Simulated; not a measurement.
Job for the program: U-wB97X-V/cc-pV(T+d)Z on SiF4 (SMILES F[Si](F)(F)F), a point of a bond scan (R = 2.116 Å). Files ending in .json are basis or fitting sets from the Basis Set Exchange.

Input:
```yaml
crystal:
  periodic: [false, false, false]
  atoms:
    - {symbol: F, position_ang: [0.58188754, 1.56502138, -1.29970371]}
    - {symbol: Si, position_ang: [-0.00000000, 0.00000000, 0.00000000]}
    - {symbol: F, position_ang: [-0.55031521, 0.60764267, 1.33585265]}
    - {symbol: F, position_ang: [-1.11927355, -0.85805452, -0.68377475]}
    - {symbol: F, position_ang: [1.23856096, -0.90886325, 0.31066558]}
basis:
  gaussian:
    orbitals: cc-pV_T+d_Z.json
hamiltonian:
  xc: {name: wB97X-V}
magnetization: {spin_polarized: true, initial_magnetization: 0}
```

The head of its log:

```
WARN dft: RAYON_NUM_THREADS=1 ignored (pool sized by the plan → 1); use --threads N
Functional definition: wB97X-V
integrals: 0.09 GiB planned
901 factors; their error is unknown
integrals: 0.13 GiB planned
160 factors; integrals over basis functions are off by at most 4.3e-6 eV
mean field: 1.09 GiB planned
mean field evaluation 1: about -18744.6196 eV, gradient 4.1e1 eV
mean field evaluation 2: about -18742.3127 eV, gradient 5.4e1 eV
```

Task: What total energy does the run end on?

Result: -689.0404 hartree.
